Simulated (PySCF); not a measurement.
Metal–ligand bonds in Hf(F)3–Y. Isolated molecules, 0 K electronic values unless said otherwise. One relaxed conformer stands for each flexible species; it need not be the lowest. Multiplicities are imposed; where one is given, others were not computed. Strings in code marks are SMILES.

Quantity: electronic energy of homolysis of the metal–ligand bond (relaxed doublet parts, no counterpoise, zero-point or spin–orbit term), in kJ/mol.

A: CH3: [Hf(F)3(CH3)]
B: OCH3: [Hf(F)3(OCH3)]
C: F: [Hf(F)4]
D: Br: [Hf(F)3(Br)]
E: N(CH3)2: [Hf(F)3(N(CH3)2)]
F: OH: [Hf(F)3(OH)]

Question: Order them by electronic energy of homolysis of the metal–ligand bond (relaxed doublet parts, no counterpoise, zero-point or spin–orbit term) (lowest first) at the level B3LYP/6-31G* (LANL2DZ on Hf) // PBE-D3(BJ)/def2-SVP (PySCF).

Answer: A (327.1 kJ/mol), E (377.9 kJ/mol), D (425.9 kJ/mol), B (495.3 kJ/mol), F (542.1 kJ/mol), C (662.9 kJ/mol)
